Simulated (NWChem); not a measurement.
A series in which one site is exchanged, each optimised at PBE0/def2-SVP with NWChem, gas phase unless a solvent is named. Some are not confirmed as minima by frequencies. def2 effective core potentials on Zr; no spin-orbit coupling.

A: C(F)(F)F (CHF3; site = C)
B: [F][ZrH]([F])[F] (ZrHF3; site = Zr)
C: [GeH]([F])([F])[F] (GeHF₃; site = Ge)
D: [TiH]([F])([F])[F] (TiHF$_{3}$; site = Ti)

Values for A:

```
Item                                                       Result
---------------------------------------------------------  ------
dipole (D), PBE0/def2-SVP                                    1.50
vertical ionisation energy, ΔSCF, CAM-B3LYP/def2-SVP (eV)   14.40
lowest singlet excitation, CAM-B3LYP/def2-SVPD, TDA (eV)    11.00
```

### Question
How do these values change for the other members?

### Answer
| change from A | B | C | D |
|---|---|---|---|
| dipole (D), PBE0/def2-SVP | -1.41 | +0.96 | -1.39 |
| vertical ionisation energy, ΔSCF, CAM-B3LYP/def2-SVP (eV) | -2.63 | -0.29 | -1.99 |
| lowest singlet excitation, CAM-B3LYP/def2-SVPD, TDA (eV) | -5.47 | -1.31 | -6.69 |
